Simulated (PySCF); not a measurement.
Donors bound to Ga(CH3)3. All species are isolated molecules in the gas phase. One relaxed conformer stands for each flexible species; it need not be the lowest. Strings in code marks are SMILES.

Method: PBE-D3(BJ)/def2-TZVP // PBE0-D3(BJ)/def2-SVP (PySCF). 

```json
[
 {"species": "adduct with NH3", "LUMO (eV)": "-0.83"},
 {"species": "adduct with H2O ([Ga(CH3)3(H2O)])", "LUMO (eV)": "(withheld)"},
 {"species": "free base N(CH3)3", "LUMO (eV)": "–"},
 {"species": "free base O(CH3)2", "LUMO (eV)": "–"},
 {"species": "adduct with pyridine", "LUMO (eV)": "-2.72"},
 {"species": "adduct with CH3OH ([Ga(CH3)3(CH3OH)])", "LUMO (eV)": "-0.70"},
 {"species": "free base CH3OH (`CO`)", "LUMO (eV)": "–"},
 {"species": "free base S(CH3)2 (`CSC`)", "LUMO (eV)": "–"}
]
```

Q: Fill in the missing entries.

A: 
- adduct with H2O ([Ga(CH3)3(H2O)]), LUMO (eV): -1.05
